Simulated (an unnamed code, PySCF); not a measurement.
System: CH₉N₃OSi, charge 0, multiplicity 1. SMILES: CO[Si](N)(N)N
Structure (B3LYP-D3(BJ)/def2-TZVP (unnamed code) minimum search):
```xyz
15

Si    -0.3915     0.0684     0.0080
O      0.9988    -0.4319     0.7395
C      2.2613    -0.4393     0.1035
N     -1.4803     0.0585     1.3282
N     -0.4591     1.6374    -0.6649
N     -0.6000    -0.9559    -1.3588
H      2.9867    -0.8815     0.7875
H      2.2440    -1.0255    -0.8204
H      2.5876     0.5774    -0.1392
H     -1.2853    -0.5166     2.1312
H     -2.4673     0.2041     1.1973
H     -0.5552     2.4468    -0.0748
H     -0.0430     1.8553    -1.5547
H     -1.3182    -0.7568    -2.0368
H     -0.4500    -1.9487    -1.2705
```
Charge 0, spin multiplicity 1.


Property: enthalpy of formation at 298 K (from the atomisation energy, B3LYP-D3(BJ)/def2-TZVP harmonic zero-point and thermal terms from the unnamed code, and the atoms' enthalpies of formation in the G2/97 table, which holds older values for B and Si; no spin-orbit terms, and no core term in the frozen-core levels), in kJ/mol. Cores are frozen in the correlated levels unless marked. UHF or UKS for open shells. No spin-orbit coupling. Non-relativistic. The coupled-cluster limit lacks core correlation, which all-electron functionals hold. Basis-set limits of correlation are two-point, X^-3; Hartree-Fock from the larger set. The bracket is a focal-point correction in the basis named.

```
level                            program  enthalpy of formation at 298 K (kJ/mol)
------------------------  --------------  ---------------------------------------
HF-D4/def2-TZVPD           PySCF + dftd4                                   1058.0
r2SCAN-D3(BJ)/def2-TZVPD  unnamed + dftd3                                   -537.9
r2SCAN-D4/def2-TZVPD     unnamed + dftd4                                   -537.0
B3LYP/def2-TZVPD                 unnamed                                   -534.2
```

Q: What does RI-MP2/CBS(cc-pV(T+d)Z,cc-pV(Q+d)Z)+[CCSD(T)-MP2]/cc-pV(T+d)Z (unnamed code) give?

A: -586.5 kJ/mol, so B3LYP/def2-TZVPD differs from it by 52.3 kJ/mol.
